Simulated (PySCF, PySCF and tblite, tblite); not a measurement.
# C₄H₃NO: conformers and averaged spectra, part 2 of 2

PySCF and tblite. Atoms count from 0. Earlier steps stand in the parts before.

## 10. Couplings, conformer 2: B3LYP/pcJ-1

Job settings and geometry (Å):

```
{"job": {"xc": "B3LYP", "basis": "pcJ-1", "kind": "j"}, "charge": 0, "multiplicity": 1}
C     -1.637145    -0.021597    -0.207410
C     -0.367585    -0.415779    -0.354441
C      0.728199     0.376163     0.245178
O      0.581522     1.389382     0.883296
C      2.087274    -0.159521     0.014730
N      3.150700    -0.579883    -0.166272
H     -1.866331     0.887376     0.357001
H     -2.464751    -0.587721    -0.639790
H     -0.097261    -1.317549    -0.910859
```

What it wrote:

```text
coarse grid: 8352 points
cycle   1  E = -283.9326459501  dE =  8.691e-01  |g| = 9.176e-01  |ddm| = 2.838e+00
cycle   2  E = -283.1050849665  dE =  8.276e-01  |g| = 2.250e+00  |ddm| = 2.752e+00
cycle   3  E = -284.0941105574  dE = -9.890e-01  |g| = 1.372e-01  |ddm| = 2.157e+00
cycle   4  E = -284.0970657451  dE = -2.955e-03  |g| = 8.857e-02  |ddm| = 1.669e-01
cycle   5  E = -284.0988383648  dE = -1.773e-03  |g| = 1.812e-02  |ddm| = 7.095e-02
cycle   6  E = -284.0988953735  dE = -5.701e-05  |g| = 9.087e-03  |ddm| = 1.710e-02
cycle   7  E = -284.0989107548  dE = -1.538e-05  |g| = 4.059e-03  |ddm| = 7.876e-03
cycle   8  E = -284.0989138985  dE = -3.144e-06  |g| = 1.355e-03  |ddm| = 3.628e-03
final grid: 83152 points
cycle   9  E = -284.1574968766  dE = -1.040e-04  |g| = 5.729e-03  |ddm| = 1.414e-02
cycle  10  E = -284.1574798971  dE =  1.698e-05  |g| = 1.038e-02  |ddm| = 1.015e-02
cycle  11  E = -284.1575026552  dE = -2.276e-05  |g| = 1.998e-03  |ddm| = 8.201e-03
cycle  12  E = -284.1575032225  dE = -5.672e-07  |g| = 8.759e-04  |ddm| = 1.717e-03
cycle  13  E = -284.1575033672  dE = -1.447e-07  |g| = 4.190e-04  |ddm| = 8.002e-04
cycle  14  E = -284.1575034074  dE = -4.019e-08  |g| = 9.591e-05  |ddm| = 3.137e-04
cycle  15  E = -284.1575034092  dE = -1.829e-09  |g| = 2.427e-05  |ddm| = 7.738e-05
cycle  16  E = -284.1575034094  dE = -1.194e-10  |g| = 6.754e-06  |ddm| = 2.378e-05
converged SCF energy = -284.1575034094

Indirect spin-spin couplings (Hz)
  i      j    bonds     total        FC       PSO       DSO        SD
  0 C    1 C    1     78.759    84.497   -10.052     0.145     4.169
  0 C    2 C    2     -0.522    -0.779     0.713    -0.008    -0.448
  0 C    3 O    3     -7.247    -2.004    -1.191     0.013    -4.066
  0 C    4 C    3      2.815     2.759     0.094    -0.064     0.026
  0 C    6 H    1    174.261   173.455    -0.258     0.546     0.518
  0 C    7 H    1    174.215   173.414    -0.184     0.479     0.505
  0 C    8 H    2     -0.294     1.379    -1.162    -0.554     0.043
  1 C    2 C    1     67.267    68.720    -2.635     0.285     0.897
  1 C    3 O    2     -0.019    -1.779     0.562     0.043     1.155
  1 C    4 C    2     23.885    23.817     0.060     0.043    -0.036
  1 C    5 N    3     -0.639    -0.573    -0.159     0.028     0.065
  1 C    6 H    2     -4.074    -2.075    -1.469    -0.446    -0.083
  1 C    7 H    2      0.862     2.638    -1.236    -0.497    -0.042
  1 C    8 H    1    174.453   173.162     0.157     0.815     0.319
  2 C    3 O    1     28.766    14.061    18.356    -0.077    -3.574
  2 C    4 C    1     82.069    82.986    -1.903     0.313     0.673
  2 C    5 N    2      2.796     3.392    -0.647     0.052    -0.002
  2 C    6 H    3      9.114     9.335    -0.250     0.062    -0.034
  2 C    7 H    3     14.919    14.995     0.397    -0.415    -0.058
  2 C    8 H    2      7.824     8.238    -0.311    -0.088    -0.016
  3 O    4 C    2     -4.559    -4.501    -0.007     0.021    -0.072
  3 O    5 N    3      4.020     0.306     1.871    -0.026     1.869
  3 O    6 H    4      0.237     0.570    -0.127    -0.133    -0.072
  3 O    8 H    3     -1.132    -2.047     0.426     0.347     0.141
  4 C    5 N    1    -15.887    -8.986     0.107     0.000    -7.008
  4 C    7 H    4      1.907     1.864     0.279    -0.252     0.016
  4 C    8 H    3     -0.532    -0.607    -0.110     0.236    -0.051
  6 H    7 H    2      1.873     1.455     3.663    -3.535     0.289
  6 H    8 H    3     18.803    19.031     2.660    -3.185     0.296
  7 H    8 H    3     11.381    11.788     0.350    -0.740    -0.018
```

Run time: 34 s. Hardware: 1 thread of Arm Neoverse V2, shared host; peak memory 0.84 GiB.

Key values: HOMO -8.57 eV, LUMO -3.40 eV; dipole 4.25 D.

## 11. Excited states, conformer 1: CAM-B3LYP/def2-SVPD in chloroform

Job settings and geometry (Å):

```
{"job": {"xc": "CAM-B3LYP", "basis": "def2-SVPD", "nstates": 6, "ntriplets": 0, "solvent": "chloroform", "kind": "uv"}, "charge": 0, "multiplicity": 1}
C     -1.056941     0.873284     0.570590
C     -0.697654    -0.362301     0.205101
C      0.691877    -0.752665    -0.082241
O      1.030149    -1.862724    -0.409563
C      1.712769     0.314590     0.047537
N      2.533890     1.125654     0.135338
H     -0.317939     1.674331     0.676354
H     -2.100404     1.122799     0.776542
H     -1.419972    -1.175700     0.093506
```

What it wrote:

```text
coarse grid: 8352 points
cycle   1  E = -283.5983226981  dE =  9.384e-01  |g| = 8.698e-01  |ddm| = 4.812e+00
cycle   2  E = -283.2699732229  dE =  3.283e-01  |g| = 1.608e+00  |ddm| = 2.874e+00
cycle   3  E = -283.7624057783  dE = -4.924e-01  |g| = 5.717e-02  |ddm| = 1.930e+00
cycle   4  E = -283.7629319090  dE = -5.261e-04  |g| = 4.261e-02  |ddm| = 1.545e-01
cycle   5  E = -283.7633184697  dE = -3.866e-04  |g| = 1.273e-02  |ddm| = 6.847e-02
cycle   6  E = -283.7633468663  dE = -2.840e-05  |g| = 6.298e-03  |ddm| = 2.276e-02
cycle   7  E = -283.7633576396  dE = -1.077e-05  |g| = 1.336e-03  |ddm| = 1.182e-02
cycle   8  E = -283.7633583154  dE = -6.758e-07  |g| = 3.327e-04  |ddm| = 4.410e-03
final grid: 83152 points
cycle   9  E = -283.8213929337  dE = -1.878e-05  |g| = 2.086e-03  |ddm| = 6.114e-02
cycle  10  E = -283.8213925925  dE =  3.412e-07  |g| = 2.736e-03  |ddm| = 7.884e-03
cycle  11  E = -283.8213940780  dE = -1.486e-06  |g| = 4.548e-04  |ddm| = 3.184e-03
cycle  12  E = -283.8213941183  dE = -4.023e-08  |g| = 1.348e-04  |ddm| = 6.812e-04
cycle  13  E = -283.8213941222  dE = -3.915e-09  |g| = 6.790e-05  |ddm| = 3.261e-04
cycle  14  E = -283.8213941232  dE = -1.032e-09  |g| = 2.071e-05  |ddm| = 9.112e-05
cycle  15  E = -283.8213941233  dE = -1.236e-10  |g| = 5.721e-06  |ddm| = 3.999e-05
converged SCF energy = -283.8213941233

Static polarisability (au): isotropic 67.975, principal 41.049 74.361 88.515

Singlet excitations
state   eV       nm        f      main configurations
  1   3.9444    314.3   0.00002   H-1->L 0.96
  2   5.4924    225.7   0.35218   H->L 0.96
  3   6.1529    201.5   0.00003   H-3->L 0.89, H-3->L+1 0.08
  4   6.7237    184.4   0.10146   H-2->L 0.81, H-3->L+2 0.08
  5   7.0321    176.3   0.00001   H-4->L 0.84
  6   7.4975    165.4   0.00761   H-1->L+1 0.65, H-5->L 0.20
```

Run time: 17 s. Hardware: 1 thread of Arm Neoverse V2, shared host; peak memory 0.75 GiB.

In short: HOMO -10.22 eV, LUMO -1.85 eV; dipole 5.07 D; S1 3.94 eV.

## 12. Excited states, conformer 2: CAM-B3LYP/def2-SVPD in chloroform

Job settings and geometry (Å):

```
{"job": {"xc": "CAM-B3LYP", "basis": "def2-SVPD", "nstates": 6, "ntriplets": 0, "solvent": "chloroform", "kind": "uv"}, "charge": 0, "multiplicity": 1}
C     -1.637145    -0.021597    -0.207410
C     -0.367585    -0.415779    -0.354441
C      0.728199     0.376163     0.245178
O      0.581522     1.389382     0.883296
C      2.087274    -0.159521     0.014730
N      3.150700    -0.579883    -0.166272
H     -1.866331     0.887376     0.357001
H     -2.464751    -0.587721    -0.639790
H     -0.097261    -1.317549    -0.910859
```

What it wrote:

```text
coarse grid: 8352 points
cycle   1  E = -283.5946001403  dE =  9.346e-01  |g| = 8.731e-01  |ddm| = 4.729e+00
cycle   2  E = -283.2671353482  dE =  3.275e-01  |g| = 1.610e+00  |ddm| = 3.096e+00
cycle   3  E = -283.7598567096  dE = -4.927e-01  |g| = 5.697e-02  |ddm| = 2.075e+00
cycle   4  E = -283.7603759316  dE = -5.192e-04  |g| = 4.231e-02  |ddm| = 1.510e-01
cycle   5  E = -283.7607640271  dE = -3.881e-04  |g| = 1.214e-02  |ddm| = 6.458e-02
cycle   6  E = -283.7607891254  dE = -2.510e-05  |g| = 6.305e-03  |ddm| = 2.231e-02
cycle   7  E = -283.7607998493  dE = -1.072e-05  |g| = 1.477e-03  |ddm| = 1.199e-02
cycle   8  E = -283.7608005688  dE = -7.195e-07  |g| = 6.583e-04  |ddm| = 4.359e-03
final grid: 83152 points
cycle   9  E = -283.8188868321  dE = -1.854e-05  |g| = 2.180e-03  |ddm| = 5.781e-02
cycle  10  E = -283.8188866584  dE =  1.738e-07  |g| = 2.654e-03  |ddm| = 7.025e-03
cycle  11  E = -283.8188881377  dE = -1.479e-06  |g| = 4.608e-04  |ddm| = 3.065e-03
cycle  12  E = -283.8188881771  dE = -3.934e-08  |g| = 1.641e-04  |ddm| = 7.339e-04
cycle  13  E = -283.8188881833  dE = -6.231e-09  |g| = 6.710e-05  |ddm| = 3.390e-04
cycle  14  E = -283.8188881845  dE = -1.181e-09  |g| = 1.879e-05  |ddm| = 1.071e-04
cycle  15  E = -283.8188881846  dE = -1.187e-10  |g| = 1.260e-05  |ddm| = 4.535e-05
converged SCF energy = -283.8188881846

Static polarisability (au): isotropic 67.791, principal 41.186 63.198 98.991

Singlet excitations
state   eV       nm        f      main configurations
  1   3.7819    327.8   0.00002   H-1->L 0.97
  2   5.1353    241.4   0.28383   H->L 0.98
  3   5.9968    206.8   0.00011   H-3->L 0.90
  4   6.6297    187.0   0.12134   H-2->L 0.83
  5   6.8022    182.3   0.00027   H-4->L 0.91
  6   7.5396    164.4   0.01060   H-5->L 0.83
```

Run time: 14 s. Hardware: 1 thread of Arm Neoverse V2, shared host; peak memory 0.75 GiB.

This run: HOMO -10.10 eV, LUMO -2.03 eV; dipole 5.14 D; S1 3.78 eV.

## 13. The ensemble: properties at PBE0/pcSseg-1 in chloroform

Job settings and geometry (Å):

```
{"job": {"study": "conf", "smiles": "C=CC(=O)C#N", "search": {"seed": 6234, "n_embed": 60, "ff_keep": 14, "window": 3.0, "nmax": 3, "temps": [180, 230, 298.15, 330, 400], "t_ref": 298.15, "order": 0.002, "geom": true}, "level": {"nmr": {"xc": "PBE0", "basis": "pcSseg-1", "solvent": "chloroform"}, "sp": {"xc": "TPSS", "basis": "def2-TZVP", "solvent": "chloroform"}, "j": {"xc": "B3LYP", "basis": "pcJ-1"}, "uv": {"xc": "CAM-B3LYP", "basis": "def2-SVPD", "nstates": 6, "ntriplets": 0, "solvent": "chloroform"}}, "kind": "conf"}, "charge": 0, "multiplicity": 1}
C     -1.056941     0.873284     0.570590
C     -0.697654    -0.362301     0.205101
C      0.691877    -0.752665    -0.082241
O      1.030149    -1.862724    -0.409563
C      1.712769     0.314590     0.047537
N      2.533890     1.125654     0.135338
H     -0.317939     1.674331     0.676354
H     -2.100404     1.122799     0.776542
H     -1.419972    -1.175700     0.093506
```

What it wrote:

```text
conformer  sym    E(xTB)   E(DFT)   G(298.15 K)  weight  dipole/D
    1     Cs      0.000    0.000    0.000   0.9561    4.960
    2     Cs      0.353    1.896    1.825   0.0439    5.059

mean shielding (ppm) by class
class atoms           180 K      230 K   298.15 K      330 K      400 K
  0 C  0             29.087      29.15     29.281     29.354      29.52
  1 C  1             39.395     39.453     39.575     39.643     39.797
  2 C  2             10.838     10.871     10.941     10.979     11.067
  3 O  3           -328.644   -328.281   -327.511   -327.088   -326.117
  4 C  4             67.153      67.11     67.018     66.968     66.852
  5 N  5            -36.972    -36.931    -36.844    -36.795    -36.685
  6 H  6             23.877     23.877     23.877     23.876     23.876
  7 H  7             23.877     23.884     23.898     23.905     23.923
  8 H  8             24.529     24.527     24.523     24.521     24.516
```

It took 2.5 min on 1 thread of Arm Neoverse V2, shared host. This counts the runs that the step sums up.

The search (ETKDG, MMFF94s, GFN2-xTB) embedded 60 structures, kept 2 distinct ones after the force field and 2 after xTB; 2 were carried on (window 3.0 kcal/mol at the search's own energies). Energies: TPSS/def2-TZVP in chloroform with D3(BJ).

The conformers at 298 K:

```tsv
no.	group	mirror pair	ΔE xTB	ΔE DFT	ΔG	weight (%)	μ (D)	C0–C1–C2–O3 (°)	A, B, C (GHz)
1	Cs	no	0.00	0.00	0.00	95.6	4.96	180	5.00, 3.66, 2.11
2	Cs	no	0.35	1.90	1.82	4.4	5.06	0	9.11, 2.45, 1.93
```

Energies in kcal/mol. ΔG holds xTB vibrations and rotation, symmetry numbers and mirror pairs.

Weights (%) by temperature:

```tsv
no.	180 K	230 K	298 K	330 K	400 K
1	99.4	98.2	95.6	94.2	91.0
2	0.6	1.8	4.4	5.8	9.0
```

How the weights hang on the way they are made:

```tsv
scheme	1	2	mean μ (D)
DFT free energy	96	4	4.96
DFT energy, symmetry counted	96	4	4.96
DFT energy alone	96	4	4.96
xTB energy, symmetry counted	64	36	5.00
xTB free energy	62	38	5.00
lowest conformer only	100	0	4.96
equal weights	50	50	5.01
conformers found from three starts alone	0	100	5.06
```

Shifts against references run at the same level (¹³C TMS 185.2, ¹⁷O H2O 341.0, ¹⁵N NH3 267.8, ¹H TMS 31.25 ppm of shielding), by class of atoms, at 298 K:

```tsv
atoms	environment	no. 1	no. 2	average
C2	acyl cyanide carbonyl carbon	174.3	171.6	174.2
C0	β carbon of a C=C–C=O unit	156.1	151.0	155.9
C1	α carbon of a C=C–C=O unit	145.8	141.0	145.6
C4	nitrile carbon	118.0	121.6	118.1
H6	hydrogen on a β carbon of a C=C–C=O unit	7.37	7.39	7.37
H7	hydrogen on a β carbon of a C=C–C=O unit	7.37	6.84	7.35
H8	hydrogen on an α carbon of a C=C–C=O unit	6.72	6.87	6.72
O3	ketone oxygen	669.8	639.9	668.5
N5	nitrile nitrogen	304.8	301.4	304.6
```

Couplings (Hz, B3LYP/pcJ-1; one pair named for each class), from conformers that hold 100 % of the weight:

```tsv
pair	bonds	no. 1	no. 2	average
C1–H8	1	176.7	174.4	176.6
C0–H7	1	175.1	174.2	175.1
C0–H6	1	170.6	174.3	170.7
C2–C4	1	79.1	82.1	79.2
C0–C1	1	77.5	78.8	77.5
C1–C2	1	69.7	67.3	69.6
C2–O3	1	28.1	28.8	28.1
C4–N5	1	-16.0	-15.9	-16.0
O3–C4	2	-4.6	-4.6	-4.6
C2–H8	2	4.4	7.8	4.5
C1–H6	2	-3.0	-4.1	-3.0
C2–N5	2	2.9	2.8	2.9
C1–O3	2	-2.0	0.0	-1.9
H6–H8	3	19.7	18.8	19.7
C2–H7	3	17.8	14.9	17.6
H7–H8	3	11.8	11.4	11.8
C2–H6	3	11.2	9.1	11.1
C4–H8	3	7.8	-0.5	7.5
C0–O3	3	-6.5	-7.2	-6.5
O3–N5	3	3.7	4.0	3.7
O3–H8	3	-0.9	-1.1	-0.9
O3–H7	4	0.7	0.0	0.7
O3–H6	4	0.7	0.2	0.7
```

Effective distances for nuclear Overhauser effects, ⟨r⁻⁶⟩^(−1/6) over all pairs of two classes (Å): H6···H7 1.87; H7···H8 2.49; H6···H8 3.11.

Lowest and brightest singlet by conformer (CAM-B3LYP/def2-SVPD in chloroform): no. 1 3.94 and 5.49 eV; no. 2 3.78 and 5.14 eV.

## 14. Shieldings, conformer 1: B97-2/pcSseg-1

Job settings and geometry (Å):

```
{"job": {"xc": "B97-2", "basis": "pcSseg-1", "scf": {"max_cycle": 64}, "kind": "nmr", "pop": false}, "charge": 0, "multiplicity": 3}
C     -1.056941     0.873284     0.570590
C     -0.697654    -0.362301     0.205101
C      0.691877    -0.752665    -0.082241
O      1.030149    -1.862724    -0.409563
C      1.712769     0.314590     0.047537
N      2.533890     1.125654     0.135338
H     -0.317939     1.674331     0.676354
H     -2.100404     1.122799     0.776542
H     -1.419972    -1.175700     0.093506
```

What it wrote:

```text
NotImplementedError: this response code serves closed shells only; the SCF ended at -283.89616723 Eh with <S^2> = 2.0213
```

Run time: 13 s. Hardware: 1 thread of Arm Neoverse V2, shared host; peak memory 0.57 GiB.

**What went wrong.** The input makes an open shell, and this response code serves closed shells alone. Cure: restore the closed-shell charge and spin, or use an unrestricted response code.

## 15. Shieldings, conformer 2: B97-2/pcSseg-1

Job settings and geometry (Å):

```
{"job": {"xc": "B97-2", "basis": "pcSseg-1", "scf": {"max_cycle": 64}, "kind": "nmr", "pop": false}, "charge": 0, "multiplicity": 3}
C     -1.637145    -0.021597    -0.207410
C     -0.367585    -0.415779    -0.354441
C      0.728199     0.376163     0.245178
O      0.581522     1.389382     0.883296
C      2.087274    -0.159521     0.014730
N      3.150700    -0.579883    -0.166272
H     -1.866331     0.887376     0.357001
H     -2.464751    -0.587721    -0.639790
H     -0.097261    -1.317549    -0.910859
```

What it wrote:

```text
NotImplementedError: this response code serves closed shells only; the SCF ended at -283.88619791 Eh with <S^2> = 2.0117
```

It took 12 s on 1 thread of Arm Neoverse V2, shared host; peak memory 0.57 GiB.

**What went wrong.** The input makes an open shell, and this response code serves closed shells alone. Cure: restore the closed-shell charge and spin, or use an unrestricted response code.

## 16. The ensemble: properties at B97-2/pcSseg-1 (faulty)

Job settings and geometry (Å):

```
{"job": {"study": "conf", "smiles": "C=CC(=O)C#N", "search": {"seed": 6234, "n_embed": 60, "ff_keep": 14, "window": 3.0, "nmax": 3, "temps": [180, 230, 298.15, 330, 400], "t_ref": 298.15, "order": 0.002, "geom": true}, "level": {"nmr": {"xc": "B97-2", "basis": "pcSseg-1", "scf": {"max_cycle": 64}}, "sp": {"xc": "TPSS", "basis": "def2-TZVP", "scf": {"max_cycle": 64}}, "alter": {"mult": 3}, "change": "wrong multiplicity", "top": 3}, "kind": "conf"}, "charge": 0, "multiplicity": 3}
C     -1.056941     0.873284     0.570590
C     -0.697654    -0.362301     0.205101
C      0.691877    -0.752665    -0.082241
O      1.030149    -1.862724    -0.409563
C      1.712769     0.314590     0.047537
N      2.533890     1.125654     0.135338
H     -0.317939     1.674331     0.676354
H     -2.100404     1.122799     0.776542
H     -1.419972    -1.175700     0.093506
```

What it wrote:

```text
no average
```

Run time: 25 s. Hardware: 1 thread of Arm Neoverse V2, shared host. This counts the runs that the step sums up.

No conformer has a converged result at this level, so there is no average. The input was wrong on purpose: wrong multiplicity.

## 17. Results

What follows sums up all 2 parts.

| quantity | value |
| --- | --- |
| conformers | 2; the first in weight is no. 1 (Cs), 96 % at 298 K |
| root-mean-square dipole | 4.96 D |
| averaged ¹³C shifts (PBE0/pcSseg-1 in chloroform) | 174.2, 155.9, 145.6, 118.1 ppm |
| averaged ¹H shifts (PBE0/pcSseg-1 in chloroform) | 7.37, 7.35, 6.72 ppm |
| stages that failed or stayed incomplete | 3 |

In words: At 298 K conformer 1 holds 96 % of the ensemble (99 % at 180 K, 91 % at 400 K). Among vicinal couplings, C4–H8 differs most between the conformers listed (7.8 for no. 1, -0.5 for no. 2; average 7.5 Hz).
